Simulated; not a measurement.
fcc Co (high-temperature phase), treated with PBEsol (PAW).

Run with plane-wave cutoff 520 eV, 26×26×26 k mesh, Fermi–Dirac smearing 0.05 eV, spin-polarised start, scalar-relativistic PAW data made under PBE.

Cell (relaxed at this level):

```yaml
crystal:
  lattice:
    - [0.00000, 1.73308, 1.73308]
    - [1.73308, 0.00000, 1.73308]
    - [1.73308, 1.73308, 0.00000]
  atoms:
    - { symbol: Co, position: [0.00000, 0.00000, 0.00000] }
```

Estimate the bulk modulus that the calculation returns.


- bulk modulus: 238 GPa

The run finds no gap.

Note: the magnetic order was assumed, not searched for or taken from measurement; the bulk modulus is −V dP/dV from two relaxed cells at ±2 % in volume; the volume lies 6 % below that of the published cell.

Static lattice: no zero-point or thermal effects.
